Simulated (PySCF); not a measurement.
Species: C6H8 (triplet state).
Cartesian coordinates in Å at the GFN2-xTB level; atoms count from 1:
```
atom  x, y, z in Å
C1     1.5799    0.3546    0.9032
C2     0.2517    0.0533    0.6977
C3    -0.6290   -0.1534    1.7364
C4    -0.2518   -0.0530   -0.7010
C5    -0.9689   -1.1717   -1.0637
C6     0.0183    0.9705   -1.5824
H7     2.2552    0.4993    0.0800
H8     1.9817    0.4308    1.8979
H9    -0.3052   -0.0765    2.7591
H10   -1.6651   -0.3741    1.5568
H11   -1.3413   -1.2887   -2.0658
H12   -1.1580   -1.9669   -0.3661
H13    0.5682    1.8417   -1.2770
H14   -0.3363    0.9337   -2.5971
```

The hyperfine couplings belong to this conformer and change with its torsions.

The species is `[CH2]C(=C)C([CH2])=C` [triplet].

The calculation used PySCF, UKS B3LYP, pcH-1 on C H, non-relativistic, mean-field spin-orbit, GIAO. Spin–spin part from the singly occupied natural orbitals, spin–orbit part to second order with van Wüllen's prefactor. Geometry: GFN2-xTB, one conformer, isolated molecule. The geometry wasn't refined by DFT: couplings that depend on bond lengths, twists or pyramidal angles can differ widely from those at the functional's own minimum. The frame is twisted about the C2–C4 bond at this geometry (dihedral C1–C2–C4–C6 = -51°); couplings at other torsion angles weren't computed. No stability test was run, so a lower SCF solution isn't excluded.

Question: What zero-field splitting does the calculation give?

Answer: D = -0.0417 cm⁻¹ and E = -0.0015 cm⁻¹, with E given the sign of D (E/D = 0.03; 0 is axial, 1/3 the rhombic limit). Diagonalised alone, the spin–spin tensor gives D = -0.0424, E = -0.0014 and the spin–orbit tensor D = +0.0008, E = 0.0000 cm⁻¹; in size the spin–spin D is 55 times the other. Largest spin populations (Mulliken): C6 (+0.69), C1 (+0.69), C5 (+0.69) and C3 (+0.69). Four atoms exceed +0.15. The angles at C6 add up to 360.0°, so it is planar.

Question: Express D in other units.

Answer: D = -1.249 GHz = -44.6 mT (with g_iso = 2.0026) = -0.0599 K = -5.2 μeV.

Question: What are the three sublevel energies at zero field and the gaps between them?

Answer: With H = D(Sz² − 2/3) + E(Sx² − Sy²): Ty at -0.0153 cm⁻¹, Tx at -0.0124 cm⁻¹, Tz at +0.0278 cm⁻¹. The gaps are |D| − |E| = 1.21 GHz, |D| + |E| = 1.29 GHz and 2|E| = 0.09 GHz.

Question: Where do the strong lines fall at 9.43 GHz with the field along each axis of D (isotropic g = 2.0026, hyperfine left aside, microwave field at right angles)?

Answer: From exact diagonalisation up to 900 mT, keeping lines above a fifth of the strength of a high-field Δm = ±1 line:

```tsv
field along	resonance fields (mT)
x	316, 356
y	311, 360
z	292, 381
```

Without D the line would be at 336 mT. The microwave quantum is 0.315 cm⁻¹, against |D| + |E| = 0.043 cm⁻¹; each axis gives a pair, one line on either side of the centre.

Question: What distance between two point spins would give the spin–spin D, by D = −2.604 cm⁻¹ Å³/r³?

Answer: r = 3.94 Å, against 3.00 Å between C6 and C1, the two atoms with most spin.

Natural occupations around the open shell: 1.988, 1.000, 1.000, 0.012. ⟨S²⟩ = 2.0489 against the exact 2.0000, 2.4 % above the value of a pure triplet state.

Principal g values: 2.0023, 2.0027, 2.0028.

Run time: the PySCF run behind this (14 atoms in its input) needed 39 s of wall time on one thread of Arm Neoverse V2, with a peak memory of 0.87 GiB. The host was shared with other jobs.
